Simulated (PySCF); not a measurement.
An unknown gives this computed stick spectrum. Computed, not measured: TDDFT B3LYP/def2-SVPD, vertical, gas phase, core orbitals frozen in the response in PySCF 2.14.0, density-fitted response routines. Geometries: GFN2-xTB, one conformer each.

| state | E (eV) | f |
| --- | --- | --- |
| S1 | 6.74 | 0.043 |
| S2 | 7.05 | 0.195 |
| S3 | 7.24 | 0.074 |
| S4 | 7.49 | 0.019 |
| S5 | 7.57 | 0.0054 |
| S6 | 7.66 | 0.0017 |
| S7 | 7.77 | 0.025 |
| S8 | 7.84 | 0.157 |

Orbital energies (eV): HOMO-3 -9.90, HOMO-2 -9.18, HOMO-1 -9.12, HOMO -7.57, LUMO -0.37, LUMO+1 0.17, LUMO+2 0.61.

Task: Which candidate is it? All have the formula C5H7N.
A. `C=CC(=N)C=C`
B. `[H]/N=C/[C@]12C[C@H]1C2`
C. `C/C=C\CC#N`

Result: C. Its S1, at 6.74 eV, is the highest among the candidates; the nearest of the others has S1 at 5.02 eV. S1 is HOMO→LUMO+1 (78%), HOMO→LUMO (20%). Löwdin shares by element: HOMO carbon 83% or more (atoms not listed hold the other 17%); LUMO carbon 63% or more, nitrogen 8% (atoms not listed hold the other 30%). At the same level the other candidates give, for their lowest levels:
- `[H]/N=C/[C@]12C[C@H]1C2`: 5.02 eV (f 0.004); 5.78 eV (f 0.311); 6.47 eV (f 0.020); 6.83 eV (f 0.021); 6.93 eV (f 0.008); T1 4.11 eV; HOMO -6.77, LUMO -0.67 eV
- `C=CC(=N)C=C`: 3.79 eV (f 0.001); 4.62 eV (f 0.043); 5.27 eV (f 0.215); 6.27 eV (f 0.000); 6.55 eV (f 0.000); T1 2.80 eV; HOMO -7.08, LUMO -2.22 eV

Shape of the structure used: `[CH3:1]/[CH:2]=[CH:3]\[CH2:4][C:5]#[N:6]`: C2–C3–C4–C5 107°.
Triplets come from the Tamm–Dancoff approximation.

Cost: 3 timed runs behind this (TDDFT B3LYP/def2-SVPD; inputs of 13 atoms) took 16 to 21 s of wall time each, on one thread (processor not recorded).
